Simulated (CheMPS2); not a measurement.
# NaNH2 (SMILES [NH2][Na]) at DMRG/STO-3G

What is the vertical ionisation energy of NaNH2 at DMRG/STO-3G? 

The results are computed with CheMPS2 1.8.12.

## (1) The molecule

The species is NaNH2 (4 atoms), meant as a singlet with charge 0. As SMILES, `[NH2][Na]`. Geometry: relaxed at PBE0-D4/def2-TZVP.

Bond lengths: N1–Na2 2.077 Å, N1–H3 1.014 Å, N1–H4 1.014 Å. Angles: Na2–N1–H3 126.9°, Na2–N1–H4 126.9°, H3–N1–H4 104.6°.

## (2) The energy at DMRG/STO-3G

prepare.py

```python
from pyscf import ao2mo, cc, dft, gto, mcscf, mp, scf
from pyscf.tools import fcidump

geom = [
    ("N", (-0.188600, 0.052300, -0.066200)),
    ("Na", (1.635800, -0.199800, 0.892900)),
    ("H", (-1.024500, -0.509200, 0.056500)),
    ("H", (-0.367200, 0.596400, -0.903600)),
]
mol = gto.M(
    atom=geom,
    basis="sto-3g",
    charge=0,
    spin=0,
    verbose=3,
)
print("basis functions          = %d" % (mol.nao))
mf = scf.RHF(mol)
mf.conv_tol = 1e-10
mf.max_cycle = 200
mf.kernel()
if not mf.converged:
    mf = mf.newton().run(mf.mo_coeff, mf.mo_occ)
print("SCF energy               = %.10f" % (mf.e_tot))
# single-reference ladder for comparison
ref = mf
pt = mp.MP2(ref, frozen=2).run()
mycc = cc.CCSD(ref, frozen=2)
mycc.max_cycle = 150
mycc.kernel()
print(f"E(MP2)                   = {pt.e_tot:.10f}")
if mycc.converged:
    print("E(CCSD)                  = %.10f" % (mycc.e_tot))
    print(f"CCSD(T) total energy     = {mycc.e_tot + mycc.ccsd_t():.10f}")
    print(f"T1 diagnostic            = {mycc.get_t1_diagnostic():.4f}")
# a few density functionals on the same geometry and basis
ks = dft.RKS(mol, xc="wb97x").set(conv_tol=1e-9, verbose=3).run()
if ks.converged:
    print("E(wB97X)                 = %.8f" % (ks.e_tot))
ks = dft.RKS(mol, xc="blyp").set(conv_tol=1e-9, verbose=3).run()
if ks.converged:
    print(f"E(BLYP)                  = {ks.e_tot:.8f}")
ks = dft.RKS(mol, xc="m06l").set(conv_tol=1e-9, verbose=3).run()
if ks.converged:
    print(f"E(M06-L)                 = {ks.e_tot:.8f}")
ks = dft.RKS(mol, xc="lda,vwn5").set(conv_tol=1e-9, verbose=3).run()
if ks.converged:
    print("E(SVWN5)                 = %.8f" % (ks.e_tot))
ks = dft.RKS(mol, xc="hse06").set(conv_tol=1e-9, verbose=3).run()
if ks.converged:
    print(f"E(HSE06)                 = {ks.e_tot:.8f}")
# natural orbitals of MP2 give a compact matrix product state
occ_no, mo = mcscf.addons.make_natural_orbitals(mp.MP2(mf, frozen=2).run())
mf.mo_coeff = mo
# write the integrals of the correlated orbitals
cas = mcscf.CASCI(mf, 14, 16)
h1, ecore = cas.get_h1eff()
fcidump.from_integrals("FCIDUMP", h1, cas.get_h2eff(), 14, 16, nuc=ecore, ms=0)
```

chemps2.input

```
FCIDUMP = FCIDUMP
GROUP = 0
MULTIPLICITY = 1
NELECTRONS = 16
IRREP = 0
EXCITATION = 0
SWEEP_STATES = 150, 225, 300, 300
SWEEP_ENERGY_CONV = 1e-04, 1e-04, 1e-04, 1e-06
SWEEP_MAX_SWEEPS = 2, 2, 4, 6
SWEEP_NOISE_PREFAC = 0.05, 0.05, 0.005, 0.0
SWEEP_DVDSON_RTOL = 3e-04, 3e-04, 3e-04, 3e-05
NOCC = 0
NACT = 14
NVIR = 0
MOLCAS_FIEDLER = TRUE
PRINT_CORR = FALSE
TMP_FOLDER = .
```

Started as:

```console
$ python prepare.py && chemps2 --file=chemps2.input
```

Standard output:

```text
$ python prepare.py
basis functions          = 16
converged SCF energy = -214.685646949799
SCF energy               = -214.6856469498
E(RMP2) = -214.765289371299  E_corr = -0.0796424214992252
E(SCS-RMP2) = -214.768359791809  E_corr = -0.0827128420100745
E(CCSD) = -214.7797122208445  E_corr = -0.09406527104508695
E(MP2)                   = -214.7652893713
E(CCSD)                  = -214.7797122208
CCSD(T) correction = -0.00237415019588112
CCSD(T) total energy     = -214.7820863710
T1 diagnostic            = 0.0086
converged SCF energy = -215.388601417596
E(wB97X)                 = -215.38860142
converged SCF energy = -215.347644026893
E(BLYP)                  = -215.34764403
converged SCF energy = -215.380515317435
E(M06-L)                 = -215.38051532
converged SCF energy = -214.061494678321
E(SVWN5)                 = -214.06149468
converged SCF energy = -215.265197455933
E(HSE06)                 = -215.26519746
E(RMP2) = -214.765289371299  E_corr = -0.0796424214992252
E(SCS-RMP2) = -214.768359791809  E_corr = -0.0827128420100745

$ chemps2 --file=chemps2.input

Running chemps2 version 1.8.12 () with the following options:

   FCIDUMP            = FCIDUMP
   GROUP              = c1
   MULTIPLICITY       = 1
   NELECTRONS         = 16
   IRREP              = A
   EXCITATION         = 0
   SWEEP_STATES       = [ 150 ; 225 ; 300 ; 300 ]
   SWEEP_ENERGY_CONV  = [ 0.0001 ; 0.0001 ; 0.0001 ; 1e-06 ]
   SWEEP_MAX_SWEEPS   = [ 2 ; 2 ; 4 ; 6 ]
   SWEEP_NOISE_PREFAC = [ 0.05 ; 0.05 ; 0.005 ; 0 ]
   SWEEP_DVDSON_RTOL  = [ 0.0003 ; 0.0003 ; 0.0003 ; 3e-05 ]
   NOCC               = [ 0 ]
   NACT               = [ 14 ]
   NVIR               = [ 0 ]
   MOLCAS_2RDM        =
   MOLCAS_3RDM        =
   MOLCAS_F4RDM       =
   MOLCAS_FOCK        =
   MOLCAS_FIEDLER     = TRUE
   MOLCAS_MPS         = FALSE
   MOLCAS_STATE_AVG   = FALSE
   PRINT_CORR         = FALSE
   TMP_FOLDER         = .

[... 35 lines left out ...]
***     Minimum energy           = -214.760154864018
***     Maximum discarded weight = 0
[... 28 lines left out ...]
***     Minimum energy           = -214.782006422923
***     Maximum discarded weight = 1.2900422396319e-07
[... 6 lines left out ...]
***     Minimum energy           = -214.782042310884
***     Maximum discarded weight = 3.54742154805998e-07
[... 5 lines left out ...]
***     Minimum energy           = -214.782045266861
***     Maximum discarded weight = 4.01184053375653e-07
[... 7 lines left out ...]
***     Maximum discarded weight during the last sweep     = 4.01184053375653e-07
[... 5 lines left out ...]
***     Minimum energy           = -214.782049390711
***     Maximum discarded weight = 7.54960315077507e-08
[... 5 lines left out ...]
***     Minimum energy           = -214.782050351571
***     Maximum discarded weight = 1.05835272633152e-07
[... 7 lines left out ...]
***     Maximum discarded weight during the last sweep     = 1.05835272633152e-07
[... 5 lines left out ...]
***     Minimum energy           = -214.782051371333
***     Maximum discarded weight = 3.40871890953521e-08
******************************************************************
[... 12 site updates ...]
******************************************************************
***  Information on right sweep 0 of instruction 2:
***     Elapsed wall time        = 5.092725 seconds
***     Minimum energy           = -214.782051655421
***     Maximum discarded weight = 4.33791448304622e-08
***     Energy difference with respect to previous leftright sweep = 1.58918200554581e-06
******************************************************************
***  Information on completed instruction 2:
***     The reduced virtual dimension DSU(2)               = 300
***     The total number of reduced MPS variables          = 154111
***     Minimum energy encountered during all instructions = -214.782051655421
***     Minimum energy encountered during the last sweep   = -214.782051655421
***     Maximum discarded weight during the last sweep     = 4.33791448304622e-08
******************************************************************
[... 12 site updates ...]
******************************************************************
***  Information on left sweep 0 of instruction 3:
***     Elapsed wall time        = 8.189928 seconds
***     Minimum energy           = -214.782051771803
***     Maximum discarded weight = 4.53106112394413e-08
******************************************************************
[... 12 site updates ...]
******************************************************************
***  Information on right sweep 0 of instruction 3:
***     Elapsed wall time        = 8.16964 seconds
***     Minimum energy           = -214.782051778709
***     Maximum discarded weight = 4.63871961386441e-08
***     Energy difference with respect to previous leftright sweep = 3.10636494305072e-08
******************************************************************
***  Information on completed instruction 3:
***     The reduced virtual dimension DSU(2)               = 300
***     The total number of reduced MPS variables          = 154315
***     Minimum energy encountered during all instructions = -214.782051778709
***     Minimum energy encountered during the last sweep   = -214.782051778709
***     Maximum discarded weight during the last sweep     = 4.63871961386441e-08
******************************************************************
```

It took 73 s on 1 thread of Arm Neoverse V1, shared host; peak memory 0.17 GiB.

## (3) The doublet cation: a single-point energy at DMRG/STO-3G

prepare.py

```python
from pyscf import ao2mo, cc, dft, gto, mcscf, mp, scf
from pyscf.tools import fcidump

geom = """
N
Na 1 2.076502
H 1 1.014429 2 126.93458
H 1 1.014486 3 104.57462 2 166.51046
"""
mol = gto.M(
    atom=geom,
    basis="sto-3g",
    charge=1,
    spin=1,
    verbose=3,
    max_memory=2000,
)
print("nao: %d" % (mol.nao))
mf = scf.ROHF(mol)
mf.conv_tol = 1e-10
mf.max_cycle = 200
mf.kernel()
if not mf.converged:
    mf = mf.newton().run(mf.mo_coeff, mf.mo_occ)
print("E(HF): %.10f" % (mf.e_tot))
# MP2, CCSD and CCSD(T) with the same frozen core
ref = scf.UHF(mol).run(mf.make_rdm1(), conv_tol=1e-10)
pt = mp.MP2(ref, frozen=2).run()
mycc = cc.CCSD(ref, frozen=2)
mycc.max_cycle = 150
mycc.kernel()
print(f"MP2 total energy: {pt.e_tot:.10f}")
if mycc.converged:
    print("E(CCSD): %.10f" % (mycc.e_tot))
    print(f"CCSD(T) total energy: {mycc.e_tot + mycc.ccsd_t():.10f}")
# a few density functionals on the same geometry and basis
ks = dft.UKS(mol, xc="wb97x").set(conv_tol=1e-9, verbose=3).run(mf.make_rdm1())
if ks.converged:
    print("E(wB97X): %.8f" % (ks.e_tot))
ks = dft.UKS(mol, xc="blyp").set(conv_tol=1e-9, verbose=3).run(mf.make_rdm1())
if ks.converged:
    print(f"E(BLYP): {ks.e_tot:.8f}")
ks = dft.UKS(mol, xc="m06l").set(conv_tol=1e-9, verbose=3).run(mf.make_rdm1())
if ks.converged:
    print(f"E(M06-L): {ks.e_tot:.8f}")
ks = dft.UKS(mol, xc="lda,vwn5").set(conv_tol=1e-9, verbose=3).run(mf.make_rdm1())
if ks.converged:
    print("E(SVWN5): %.8f" % (ks.e_tot))
ks = dft.UKS(mol, xc="hse06").set(conv_tol=1e-9, verbose=3).run(mf.make_rdm1())
if ks.converged:
    print(f"E(HSE06): {ks.e_tot:.8f}")
# FCIDUMP for the DMRG program
cas = mcscf.CASCI(mf, 14, 15)
h1, ecore = cas.get_h1eff()
fcidump.from_integrals("FCIDUMP", h1, cas.get_h2eff(), 14, 15, nuc=ecore, ms=1)
```

chemps2.input

```
FCIDUMP = FCIDUMP
GROUP = 0
MULTIPLICITY = 2
NELECTRONS = 15
IRREP = 0
EXCITATION = 0
SWEEP_STATES = 150, 225, 300, 300
SWEEP_ENERGY_CONV = 1e-05, 1e-05, 1e-05, 1e-07
SWEEP_MAX_SWEEPS = 2, 2, 2, 6
SWEEP_NOISE_PREFAC = 0.05, 0.05, 0.005, 0.0
SWEEP_DVDSON_RTOL = 3e-04, 3e-04, 3e-04, 3e-05
NOCC = 0
NACT = 14
NVIR = 0
MOLCAS_FIEDLER = TRUE
PRINT_CORR = FALSE
TMP_FOLDER = .
```

Started as:

```console
$ python prepare.py && chemps2 --file=chemps2.input
```

Standard output:

```text
$ python prepare.py
nao: 16
converged SCF energy = -214.676169717011
E(HF): -214.6761697170
converged SCF energy = -214.678993796888  <S^2> = 0.75818743  2S+1 = 2.0081707
E(UMP2) = -214.751116016882  E_corr = -0.0721222199940902
E(SCS-UMP2) = -214.754200674731  E_corr = -0.0752068778429927
E(UCCSD) = -214.7664839542168  E_corr = -0.08749015732842375
MP2 total energy: -214.7511160169
E(CCSD): -214.7664839542
UCCSD(T) correction = -0.00186637757749455
CCSD(T) total energy: -214.7683503318
converged SCF energy = -215.324222550731  <S^2> = 0.75310419  2S+1 = 2.0031018
E(wB97X): -215.32422255
converged SCF energy = -215.275981160091  <S^2> = 0.752128  2S+1 = 2.0021269
E(BLYP): -215.27598116
converged SCF energy = -215.317517010818  <S^2> = 0.75506969  2S+1 = 2.0050633
E(M06-L): -215.31751701
converged SCF energy = -213.982997524968  <S^2> = 0.75217195  2S+1 = 2.0021708
E(SVWN5): -213.98299752
converged SCF energy = -215.200697089567  <S^2> = 0.75288203  2S+1 = 2.00288
E(HSE06): -215.20069709

$ chemps2 --file=chemps2.input

Running chemps2 version 1.8.12 () with the following options:

   FCIDUMP            = FCIDUMP
   GROUP              = c1
   MULTIPLICITY       = 2
   NELECTRONS         = 15
   IRREP              = A
   EXCITATION         = 0
   SWEEP_STATES       = [ 150 ; 225 ; 300 ; 300 ]
   SWEEP_ENERGY_CONV  = [ 1e-05 ; 1e-05 ; 1e-05 ; 1e-07 ]
   SWEEP_MAX_SWEEPS   = [ 2 ; 2 ; 2 ; 6 ]
   SWEEP_NOISE_PREFAC = [ 0.05 ; 0.05 ; 0.005 ; 0 ]
   SWEEP_DVDSON_RTOL  = [ 0.0003 ; 0.0003 ; 0.0003 ; 3e-05 ]
   NOCC               = [ 0 ]
   NACT               = [ 14 ]
   NVIR               = [ 0 ]
   MOLCAS_2RDM        =
   MOLCAS_3RDM        =
   MOLCAS_F4RDM       =
   MOLCAS_FOCK        =
   MOLCAS_FIEDLER     = TRUE
   MOLCAS_MPS         = FALSE
   MOLCAS_STATE_AVG   = FALSE
   PRINT_CORR         = FALSE
   TMP_FOLDER         = .

[... 35 lines left out ...]
***     Minimum energy           = -214.621306016275
***     Maximum discarded weight = 0
[... 28 lines left out ...]
***     Minimum energy           = -214.768198890991
***     Maximum discarded weight = 9.00695881571863e-08
[... 6 lines left out ...]
***     Minimum energy           = -214.768248965699
***     Maximum discarded weight = 1.00586835005549e-06
[... 5 lines left out ...]
***     Minimum energy           = -214.768254448084
***     Maximum discarded weight = 1.05986381830623e-06
[... 7 lines left out ...]
***     Maximum discarded weight during the last sweep     = 1.05986381830623e-06
[... 5 lines left out ...]
***     Minimum energy           = -214.768257183632
***     Maximum discarded weight = 2.10369396092268e-07
[... 5 lines left out ...]
***     Minimum energy           = -214.768259189504
***     Maximum discarded weight = 3.02866400984711e-07
[... 7 lines left out ...]
***     Maximum discarded weight during the last sweep     = 3.02866400984711e-07
[... 5 lines left out ...]
***     Minimum energy           = -214.768259613119
***     Maximum discarded weight = 9.50007598969441e-08
******************************************************************
[... 12 site updates ...]
******************************************************************
***  Information on right sweep 0 of instruction 2:
***     Elapsed wall time        = 5.60018 seconds
***     Minimum energy           = -214.768260165702
***     Maximum discarded weight = 1.22799707372044e-07
***     Energy difference with respect to previous leftright sweep = 1.97133132928684e-06
******************************************************************
***  Information on completed instruction 2:
***     The reduced virtual dimension DSU(2)               = 300
***     The total number of reduced MPS variables          = 165669
***     Minimum energy encountered during all instructions = -214.768260165702
***     Minimum energy encountered during the last sweep   = -214.768260165702
***     Maximum discarded weight during the last sweep     = 1.22799707372044e-07
******************************************************************
[... 12 site updates ...]
******************************************************************
***  Information on left sweep 0 of instruction 3:
***     Elapsed wall time        = 7.967912 seconds
***     Minimum energy           = -214.768260334295
***     Maximum discarded weight = 1.26335021729106e-07
******************************************************************
[... 12 site updates ...]
******************************************************************
***  Information on right sweep 0 of instruction 3:
***     Elapsed wall time        = 7.937441 seconds
***     Minimum energy           = -214.768260357009
***     Maximum discarded weight = 1.2781923106016e-07
***     Energy difference with respect to previous leftright sweep = 3.07204857108445e-08
******************************************************************
***  Information on completed instruction 3:
***     The reduced virtual dimension DSU(2)               = 300
***     The total number of reduced MPS variables          = 165639
***     Minimum energy encountered during all instructions = -214.768260357009
***     Minimum energy encountered during the last sweep   = -214.768260357009
***     Maximum discarded weight during the last sweep     = 1.2781923106016e-07
******************************************************************
```

Wall time 78 s (1 thread of Arm Neoverse V1, shared host); peak memory 0.18 GiB.

## (4) Outcome

Level: DMRG/STO-3G, 2 core orbitals frozen.

```
                                          quantity          value
                  run 1, DMRG/STO-3G: total energy  -214.78205 Eh
run 1, DMRG/STO-3G: T1 diagnostic of the CCSD step          0.009
                      doublet cation: total energy  -214.76826 Eh
vertical ionisation energy (to the doublet cation)       0.375 eV
```

In words: The vertical ionisation energy comes to 0.38 eV (8.7 kcal/mol). In a minimal basis such a difference can be off by several eV, whatever the method.
